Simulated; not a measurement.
One change: `C=C1C=C1C` becomes `C=C1C=C1S`.

PBE0-D4/def2-TZVP geometries, multiplicity 1. Each molecule was computed in one conformer, which needn't be the lowest.

```tsv
property	`C=C1C=C1C`
LUMO energy (ωB97M-V/def2-TZVPP) / eV	2.05
HOMO–LUMO gap (PBE0/def2-TZVPP) / eV	5.61
LUMO energy (B3LYP/def2-TZVPP) / eV	-0.38
HOMO energy (PBE0/def2-TZVPP) / eV	-5.74
size of the dipole moment (PBE/def2-TZVPP) / D	2.56
size of the dipole moment (ωB97M-V/def2-TZVPP) / D	2.66
```

(1) Give the same properties after the change, and the shifts. (An estimate is asked.)

Results:

(1) The program gave:
```
                                          property  `C=C1C=C1S`  shift
             LUMO energy (ωB97M-V/def2-TZVPP) / eV         1.72  -0.33
              HOMO–LUMO gap (PBE0/def2-TZVPP) / eV         5.40  -0.21
               LUMO energy (B3LYP/def2-TZVPP) / eV        -0.64  -0.26
                HOMO energy (PBE0/def2-TZVPP) / eV        -5.83  -0.09
    size of the dipole moment (PBE/def2-TZVPP) / D         1.47  -1.09
size of the dipole moment (ωB97M-V/def2-TZVPP) / D         1.52  -1.14
```

With PBE0 the HOMO falls by 0.09 eV and the LUMO falls by 0.29 eV, so the gap narrows by about 0.20 eV. PBE moves the HOMO by -0.10 eV and ωB97M-V by -0.03 eV. The zero-point energy changes by -73.7 kJ/mol with -6 modes. Dipoles are sizes alone; their direction can turn.

B3LYP here is the variant with VWN-RPA as its local correlation; programs differ in this.

Positive LUMOs are unbound, so they and the gaps depend on the basis.

Wall-clock times of runs on species here (9 to 11 atoms): PBE0-D4/def2-TZVPP single point (2 runs), 3.8 to 4 s each; B97M-V/def2-TZVPP single point (2 runs), 12 to 14 s each; wB97M-V/def2-TZVPP single point (2 runs), 16 to 17 s each; PBE0-D4/def2-TZVP relaxation (2 runs), 31 s each; PBE0-D4/def2-TZVP vibrational analysis (2 runs), 2.9 to 3.7 min each. They ran on 2 threads of Arm Neoverse V1. The hosts were shared with other jobs. The program was a development build.
